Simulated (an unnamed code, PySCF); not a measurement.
Pulling on the P1–H2 bond in PH3 (SMILES P) (multiplicity 1 held, fragments rigid). Energies count from the point at 1.419 Å.
Geometry at that point (charge 0, multiplicity 1):
```
atom    x (Å)    y (Å)    z (Å)
----  -------  -------  -------
P     -0.0010   0.0001   0.1282
H     -0.4809   1.0879  -0.6459
H      1.1907  -0.1237  -0.6315
H     -0.6944  -0.9657  -0.6460
```

Unrestricted levels (U-) break spin symmetry where that is lower. Active spaces are followed from a long bond inwards. Levels need not reach the same state.

Cores are frozen in the correlated methods. Rows in 3-21G, 6-31G* carry no dispersion term and start afresh at each structure (6-31G* with six Cartesian d functions). MP2/6-31G* freezes PySCF's default core.

The values were computed with the unnamed code (Gaussian basis) for Hartree–Fock, density functionals and correlated methods; PySCF for 3-21G rows, 6-31G* rows.

Other levels give for the energy at R = 4.540 Å: U-PBE/cc-pV(T+d)Z 84.86; U-B3LYP/cc-pV(T+d)Z 86.15; U-wB97X-V/cc-pV(T+d)Z 87.58; FIC-MRCISD+Q on CASSCF(2,2)/cc-pV(T+d)Z 85.62 kcal/mol.

Q: What do these common cheap choices give for the same quantity: R-HF/3-21G, R-HF/6-31G*, U-HF/6-31G*, R-MP2/6-31G*?

A: R-HF/3-21G 172.17; R-HF/6-31G* 174.63; U-HF/6-31G* 62.48; R-MP2/6-31G* 102.29 kcal/mol. They span 62.48 to 174.63 kcal/mol.

Doubts at one or more of the structures used: a restricted determinant that unrestricted orbitals would lower (R-HF/3-21G, R-HF/6-31G*, R-MP2/6-31G*); a spin-contaminated determinant (U-HF/6-31G*, U-PBE/cc-pV(T+d)Z, U-B3LYP/cc-pV(T+d)Z, U-wB97X-V/cc-pV(T+d)Z).

The unnamed code is a first-principles code.
